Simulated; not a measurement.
Born–Oppenheimer molecular dynamics of BFH$_{4}$ (6 atoms, charge 0, multiplicity 1). It starts at the highest image of a converged band, a first-order saddle point between two minima.

Level of theory: RKS B3LYP/def2-SVP.

```yaml
ensemble: NVE (velocity Verlet)
time_step: 0.5 fs
steps_asked: 200
starting_velocities_drawn_for: 100 K
seed: 5135
```

Frames 1 fs apart, positions in Å.

Velocities at 20 fs (Å/ps):

```
B 0.02 -1.82 -10.60
F 0.17 -0.09 3.53
H -2.58 13.88 3.13
H -0.22 12.54 -2.19
H -0.85 -11.27 -10.27
H 0.13 6.05 56.47
```

```xyz
6
Properties=species:S:1:pos:R:3 time_fs=20 energy_less_start_eV=-0.225 T=536
B 0.012 -0.247 -0.048
F 0.015 0.048 1.663
H 1.045 0.192 -0.471
H -1.060 0.131 -0.456
H 0.041 -1.492 0.096
H 0.037 -0.926 1.644
6
Properties=species:S:1:pos:R:3 time_fs=21 energy_less_start_eV=-0.258 T=599
B 0.012 -0.249 -0.059
F 0.015 0.048 1.667
H 1.043 0.207 -0.468
H -1.059 0.145 -0.458
H 0.041 -1.501 0.086
H 0.038 -0.915 1.702
6
Properties=species:S:1:pos:R:3 time_fs=22 energy_less_start_eV=-0.292 T=665
B 0.012 -0.253 -0.070
F 0.015 0.047 1.670
H 1.041 0.224 -0.463
H -1.058 0.160 -0.457
H 0.040 -1.506 0.078
H 0.037 -0.898 1.760
6
Properties=species:S:1:pos:R:3 time_fs=23 energy_less_start_eV=-0.321 T=721
B 0.011 -0.257 -0.083
F 0.016 0.046 1.674
H 1.040 0.243 -0.457
H -1.055 0.177 -0.455
H 0.040 -1.504 0.069
H 0.037 -0.877 1.819
6
Properties=species:S:1:pos:R:3 time_fs=24 energy_less_start_eV=-0.345 T=766
B 0.011 -0.261 -0.096
F 0.016 0.045 1.679
H 1.039 0.264 -0.451
H -1.051 0.195 -0.452
H 0.039 -1.497 0.060
H 0.037 -0.858 1.880
6
Properties=species:S:1:pos:R:3 time_fs=25 energy_less_start_eV=-0.364 T=804
B 0.010 -0.267 -0.109
F 0.016 0.045 1.683
H 1.037 0.284 -0.444
H -1.046 0.213 -0.447
H 0.039 -1.485 0.051
H 0.037 -0.845 1.943
6
Properties=species:S:1:pos:R:3 time_fs=26 energy_less_start_eV=-0.371 T=818
B 0.010 -0.273 -0.123
F 0.016 0.045 1.687
H 1.034 0.304 -0.436
H -1.041 0.231 -0.442
H 0.039 -1.472 0.039
H 0.037 -0.835 2.006
6
Properties=species:S:1:pos:R:3 time_fs=27 energy_less_start_eV=-0.358 T=793
B 0.009 -0.278 -0.137
F 0.016 0.045 1.692
H 1.030 0.322 -0.427
H -1.036 0.249 -0.436
H 0.040 -1.459 0.027
H 0.037 -0.824 2.069
6
Properties=species:S:1:pos:R:3 time_fs=28 energy_less_start_eV=-0.336 T=750
B 0.009 -0.283 -0.151
F 0.016 0.045 1.696
H 1.024 0.337 -0.419
H -1.030 0.266 -0.430
H 0.041 -1.452 0.013
H 0.037 -0.806 2.129
6
Properties=species:S:1:pos:R:3 time_fs=29 energy_less_start_eV=-0.323 T=725
B 0.009 -0.287 -0.166
F 0.016 0.044 1.702
H 1.016 0.350 -0.411
H -1.026 0.281 -0.424
H 0.042 -1.452 -0.003
H 0.037 -0.779 2.182
6
Properties=species:S:1:pos:R:3 time_fs=30 energy_less_start_eV=-0.322 T=723
B 0.009 -0.290 -0.180
F 0.017 0.043 1.708
H 1.008 0.359 -0.404
H -1.021 0.294 -0.419
H 0.043 -1.460 -0.021
H 0.036 -0.744 2.229
6
Properties=species:S:1:pos:R:3 time_fs=31 energy_less_start_eV=-0.319 T=717
B 0.009 -0.292 -0.194
F 0.017 0.042 1.714
H 1.001 0.365 -0.398
H -1.018 0.304 -0.415
H 0.045 -1.475 -0.041
H 0.036 -0.704 2.272
```

Of the whole run (100 fs, mean temperature of the second half 371 K): The conserved energy stayed within 0.054 meV per atom of its start (net change -0.025 meV per atom), so the integration is sound. The kinetic energy rose, since the run started high on the potential surface and went downhill. It ends in pieces (BH3 + FH), so much of that is their flight and rotation, not heat. A run of 0.1 ps of so small a system gives no equilibrium averages. The orbitals stay closed-shell, which can raise the energy where a bond breaks towards radicals; this wasn't checked here.

The run took 110 s on 1 thread of Intel(R) Xeon(R) 6975P-C (Granite Rapids), with other jobs on the host, peak memory 0.095 GiB.
